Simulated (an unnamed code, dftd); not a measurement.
Reaction: CH4S (methanethiol, SMILES CS) → CH4S+ (parent SMILES CS, doublet) + e-
Each species at its own B3LYP-D3(BJ)/def2-TZVP minimum (unnamed code).

Property: adiabatic ionisation energy (0 K, harmonic B3LYP-D3(BJ) zero-point energies), in eV. Open shells are spin-unrestricted; no spin-orbit coupling. Cores are frozen in correlated methods. Rows without X2C or -DK are non-relativistic. CBS(X,Y): correlation extrapolated as X^-3, Hartree-Fock from the larger set (Q,5: extrapolated as (X+1)exp(-9√X)). A bracket is a step between two methods taken in the basis named. The functionals are non-relativistic, so their misses hold any scalar relativity. '+ core + X2C': CCSD(T) terms for core correlation (cc-pwCVTZ, 1s frozen past Ne) and scalar relativity (cc-pVTZ-DK).

Measured: 9.44 eV (CCCBDB table in ASE).

| level | program | adiabatic ionisation energy (eV) | error against that value |
|---|---|---|---|
| HF/cc-pV(D+d)Z | unnamed code | 8.26 | -1.18 |
| r2SCAN-D4/def2-TZVPD | unnamed code + dftd4 | 9.19 | -0.25 |
| PBE0/def2-TZVPD | unnamed code | 9.24 | -0.20 |
| MP2/CBS(cc-pV(T+d)Z,cc-pV(Q+d)Z) | unnamed code | 9.52 | 0.08 |
| CCSD/cc-pV(D+d)Z | unnamed code | 8.99 | -0.45 |
| CCSD/CBS(cc-pV(Q+d)Z,cc-pV(5+d)Z) | unnamed code | 9.38 | -0.06 |
| CCSD(T)/CBS(cc-pV(Q+d)Z,cc-pV(5+d)Z) | unnamed code | 9.46 | 0.02 |
| CCSDT(Q)/cc-pV(D+d)Z | unnamed code | 9.00 | -0.44 |
| CCSD(T)/CBS(cc-pV(Q+d)Z,cc-pV(5+d)Z) + [CCSDT(Q) - CCSD(T)]/cc-pV(D+d)Z + core + X2C | unnamed code | 9.45 | 0.01 |
